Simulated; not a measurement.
ZrH2 in space group I4/mmm (No. 139; Zr on 2a, H on 4d), r²SCAN in a plane-wave PAW code, all energies at zero smearing, with the estimated change up to a 700 eV cutoff added, with one set of potentials and settings (totals compare only within such a set). Cell of 3 atoms (1 Zr, 2 H): -4228.829 eV.

```
element                  reference phase  E (eV/atom)
-------  -------------------------------  -----------
Zr         P6_3/mmc, 2 atoms in the cell   -4195.0260
H        P2_12_12_1, 8 atoms in the cell     -15.9458
```

Formation energy per atom, worked out: (-4228.829 − 1×(-4195.0260) − 2×(-15.9458))/3 = -0.637 eV/atom (-61 kJ per mol of atoms), at 0 K, without zero-point energy or fitted corrections.

Measured, for comparison: ΔH_f (eV/atom) -0.58 [room temperature; 298 K; as given in CRC Handbook of Chemistry and Physics, Standard Thermodynamic Properties of Chemical Substances] against -0.64. The calculation is for a static lattice.

The workflow started from a Materials Project entry (that database holds measured and hypothetical structures alike); the Crystallography Open Database files this formula in space group No. 139, but the cells were not matched. Whether it is the stable phase at ambient conditions was not checked. Symmetry was held in the r²SCAN relaxation; its stability against distortions is not shown here. The run is not spin-polarised. The references are the lowest solids computed at this level, not always the standard phases (solids in place of the gases).

Potentials: the later of the program's two PAW sets.
